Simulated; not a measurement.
# CH2BN− (SMILES [BH2-]C#N): levels of theory compared

Aim: a comparison of 6 runs (UCAM-B3LYP/STO-3G, UHSE06/STO-3G, UPBE/STO-3G, UPBE0/STO-3G, USVWN5/STO-3G, UMP2/STO-3G) of CH2BN−. 

Program for the calculation: unnamed code.

2 further runs of the same task are left out: 1 that didn't finish, 1 set aside as unsound or not needed.

## 1. The system as given

CH2BN−: 5 atoms, total charge -1, spin state doublet. As SMILES, `[BH2-]C#N`. The C2–B1 distance was set to 2.196 Å, away from the relaxed value.

Bond lengths: C2–N3 1.188 Å, B1–H4 1.209 Å, B1–H5 1.209 Å. Angles: H4–B1–H5 118.3°. A long bond or contact: B1–C2 2.196 Å.

## 2. The energy at UCAM-B3LYP/STO-3G (run 1)

Input file run.yaml:

```yaml
crystal:
  periodic: [false, false, false]
  atoms:
    - {symbol: B, position_ang: [-1.088944, 0.457414, -0.560239]}
    - {symbol: C, position_ang: [0.740110, -0.310900, 0.381160]}
    - {symbol: "N", position_ang: [1.729380, -0.727540, 0.890010]}
    - {symbol: H, position_ang: [-1.499064, -0.015626, -1.594749]}
    - {symbol: H, position_ang: [-1.710524, 1.364964, -0.057579]}
basis:
  gaussian:
    orbitals: STO-3G
total_charge: -1
magnetization:
  spin_polarized: true
  initial_magnetization: 1
hamiltonian:
  xc: {name: CAM-B3LYP}
accuracy: high
```

Command:

```console
$ dft run run.yaml --threads 1 --pin off --max-ram 2610MiB --events-out events.jsonl --progress --plain --runs-dir runs
```

Standard output:

```text
Warning: RAYON_NUM_THREADS=1 ignored (pool sized by the plan → 1); use --threads N
Functional definition: CAM-B3LYP
  name "CAM-B3LYP"
  parameter alpha = 0.19
  parameter beta = 0.46
  parameter omega = 0.33/bohr
  parameter ac = 0.81
  exchange = (1 - alpha - beta)*b88_x + beta*b88_x_sr(omega) + alpha*exact_x + beta*exact_x_lr(omega)
  correlation = (1 - ac)*vwn5_c + ac*lyp_c
286 factors; integrals over basis functions are off by at most 2.4e-8 eV
165 factors; integrals over basis functions are off by at most 1.0e-9 eV
mean field evaluation 1: about -3184.6153 eV, gradient 1.4e1 eV
mean field evaluation 2: about -3183.3835 eV, gradient 2.4e1 eV
mean field evaluation 4: about -3186.0206 eV, gradient 6.4e-1 eV
mean field evaluation 8: about -3185.9303 eV, gradient 2.0e-2 eV
mean field evaluation 16: about -3185.9303 eV, gradient 1.3e-5 eV
mean field -3185.93031681 eV, -117.0807796416 hartree, gradient 7.3e-8 eV, S^2 0.757986; 0 other end points of the search recorded, 0 dependent functions left out
reference -3185.93032904 eV, -117.0807800911 hartree; 11, 10 occupied and 6, 7 virtual orbitals, 286 factors
Total energy: -3185.93032904 eV, -117.0807800911 hartree
```

It took 1.9 s on 1 thread of Arm Neoverse V1, shared host; peak memory 0.12 GiB.

## 3. A single-point energy at UHSE06/STO-3G (run 2)

Input file input.yaml:

```yaml
crystal:
  periodic: [false, false, false]
  atoms:
    - {symbol: B, position_ang: [-1.088944, 0.457414, -0.560239]}
    - {symbol: C, position_ang: [0.740110, -0.310900, 0.381160]}
    - {symbol: "N", position_ang: [1.729380, -0.727540, 0.890010]}
    - {symbol: H, position_ang: [-1.499064, -0.015626, -1.594749]}
    - {symbol: H, position_ang: [-1.710524, 1.364964, -0.057579]}
basis:
  gaussian: {orbitals: STO-3G}
total_charge: -1
magnetization: {spin_polarized: true, initial_magnetization: 1}
hamiltonian: {xc: {name: HSE06}}
accuracy: high
```

Command:

```console
$ dft run input.yaml --threads 1 --pin off --max-ram 2610MiB --events-out events.jsonl --progress --plain --runs-dir runs
```

Standard output:

```text
Warning: RAYON_NUM_THREADS=1 ignored (pool sized by the plan → 1); use --threads N
Functional definition: HSE06
  name "HSE06"
  parameter a = 0.25
  parameter omega = 0.11/bohr
  exchange = pbe_x - a*pbe_x_sr(omega) + a*exact_x_sr(omega)
  correlation = pbe_c
286 factors; integrals over basis functions are off by at most 2.4e-8 eV
59 factors; integrals over basis functions are off by at most 3.6e-10 eV
mean field evaluation 1: about -3183.1367 eV, gradient 1.2e1 eV
mean field evaluation 2: about -3180.8147 eV, gradient 2.6e1 eV
mean field evaluation 4: about -3184.2083 eV, gradient 1.0e0 eV
mean field evaluation 8: about -3184.1310 eV, gradient 1.6e-2 eV
mean field evaluation 16: about -3184.1310 eV, gradient 5.7e-6 eV
mean field -3184.13102457 eV, -117.0146568713 hartree, gradient 7.0e-8 eV, S^2 0.760262; 0 other end points of the search recorded, 0 dependent functions left out
reference -3184.13102618 eV, -117.0146569306 hartree; 11, 10 occupied and 6, 7 virtual orbitals, 286 factors
Total energy: -3184.13102618 eV, -117.0146569306 hartree
```

Wall time 2.1 s (1 thread of Arm Neoverse V1, shared host); peak memory 0.12 GiB.

Run 3 isn't shown in full; the table further down has it.

## 4. The energy at UPBE0/STO-3G (run 4)

Input file molecule.yaml:

```yaml
crystal:
  periodic: [false, false, false]
  atoms:
    - {symbol: B, position_ang: [-1.088944, 0.457414, -0.560239]}
    - {symbol: C, position_ang: [0.740110, -0.310900, 0.381160]}
    - {symbol: N, position_ang: [1.729380, -0.727540, 0.890010]}
    - {symbol: H, position_ang: [-1.499064, -0.015626, -1.594749]}
    - {symbol: H, position_ang: [-1.710524, 1.364964, -0.057579]}
basis:
  gaussian:
    orbitals: STO-3G
total_charge: -1
magnetization:
  spin_polarized: true
  initial_magnetization: 1
hamiltonian:
  xc: pbe0
accuracy: high
```

Command:

```console
$ dft run molecule.yaml --threads 1 --pin off --max-ram 2610MiB --events-out events.jsonl --progress --plain --runs-dir runs
```

Standard output:

```text
Warning: RAYON_NUM_THREADS=1 ignored (pool sized by the plan → 1); use --threads N
Functional definition: PBE0
  name "PBE0"
[... 1 set-up line as earlier in the session ...]
  parameter kappa = 0.804
  parameter beta = 0.06672455060314922
  exchange = (1 - a)*pbe_x(kappa = kappa, mu = beta*pi^2/3) + a*exact_x
  correlation = pbe_c(beta = beta)
286 factors; integrals over basis functions are off by at most 2.4e-8 eV
mean field evaluation 1: about -3183.3007 eV, gradient 1.2e1 eV
mean field evaluation 2: about -3181.2290 eV, gradient 2.6e1 eV
mean field evaluation 4: about -3184.4062 eV, gradient 8.8e-1 eV
mean field evaluation 8: about -3184.3263 eV, gradient 1.8e-2 eV
mean field evaluation 16: about -3184.3263 eV, gradient 6.8e-6 eV
mean field -3184.32631217 eV, -117.0218335583 hartree, gradient 5.0e-8 eV, S^2 0.760271; 0 other end points of the search recorded, 0 dependent functions left out
reference -3184.32631338 eV, -117.0218336029 hartree; 11, 10 occupied and 6, 7 virtual orbitals, 286 factors
Total energy: -3184.32631338 eV, -117.0218336029 hartree
```

Run time: 1.6 s. Hardware: 1 thread of Arm Neoverse V1, shared host; peak memory 0.12 GiB.

Run 5 isn't shown in full; the table further down has it.

## 5. A single-point energy at UMP2/STO-3G (run 6)

Input file input.yaml:

```yaml
crystal:
  periodic: [false, false, false]
  atoms:
    - symbol: B
      position_ang: [-1.088944, 0.457414, -0.560239]
    - symbol: C
      position_ang: [0.740110, -0.310900, 0.381160]
    - symbol: "N"
      position_ang: [1.729380, -0.727540, 0.890010]
    - symbol: H
      position_ang: [-1.499064, -0.015626, -1.594749]
    - symbol: H
      position_ang: [-1.710524, 1.364964, -0.057579]
basis:
  gaussian: {orbitals: STO-3G}
total_charge: -1
magnetization: {spin_polarized: true, initial_magnetization: 1}
correlation: {method: mp2, frozen_orbitals: {B: 1, C: 1, H: 0, "N": 1}}
accuracy: high
```

Command:

```console
$ dft run input.yaml --threads 1 --pin off --max-ram 2610MiB --events-out events.jsonl --progress --plain --runs-dir runs
```

Standard output:

```text
Warning: RAYON_NUM_THREADS=1 ignored (pool sized by the plan → 1); use --threads N
Functional definition: HF
  name "HF"
  exchange = exact_x
  correlation = 0
286 factors; integrals over basis functions are off by at most 2.4e-8 eV
mean field evaluation 1: about -3165.2845 eV, gradient 1.7e1 eV
mean field evaluation 2: about -3165.2937 eV, gradient 1.7e1 eV
mean field evaluation 4: about -3167.5899 eV, gradient 2.6e0 eV
mean field evaluation 8: about -3167.7150 eV, gradient 2.4e-1 eV
mean field evaluation 16: about -3167.7544 eV, gradient 5.0e-2 eV
mean field evaluation 32: about -3165.0778 eV, gradient 9.9e0 eV
mean field -3167.75458220 eV, -116.4128337146 hartree, gradient 2.6e-8 eV, S^2 0.966802; 2 other end points of the search recorded, 0 dependent functions left out
3 core orbitals not correlated: weight in the atoms' cores, before any rotation towards them, 1.000 or more for the frozen orbitals, at most 0.000 for the correlated occupied ones
reference -3167.75458220 eV, -116.4128337146 hartree; 8, 7 occupied and 6, 7 virtual orbitals, 286 factors
second order -4.48948566 eV of doubles, -0.00000000 eV of singles
Total energy: -3172.24406786 eV, -116.5778192694 hartree
```

It took 0.14 s on 1 thread of Arm Neoverse V1, shared host.

## 6. All runs side by side

```
run              level  frozen core orbitals  energy (Eh)   ⟨S²⟩  wall time
  1  UCAM-B3LYP/STO-3G                     –  -117.080780  0.758      1.9 s
  2      UHSE06/STO-3G                     –  -117.014657  0.760      2.1 s
  3        UPBE/STO-3G                     –  -117.010331  0.758      1.6 s
  4       UPBE0/STO-3G                     –  -117.021834  0.760      1.6 s
  5      USVWN5/STO-3G                     –  -116.040031  0.756     0.85 s
  6        UMP2/STO-3G                     3  -116.577819  0.967     0.14 s
```

## 7. Outcome

| quantity | value |
| --- | --- |
| run 6: total energy | -116.57782 Eh |
| run 6: correlation energy (3 core orbitals frozen) | -165.0 mEh |
| run 6: ⟨S²⟩ of the reference determinant | 0.967 |

**Reading.** Totals of different functionals can't be ranked against each other. In runs 1, 2, 3, 4, 5, 6 the basis is minimal, so the values are rough. Spin contamination of the reference: run 6 ⟨S²⟩ = 0.97. All runs together took 8.1 s, the longest 2.1 s.
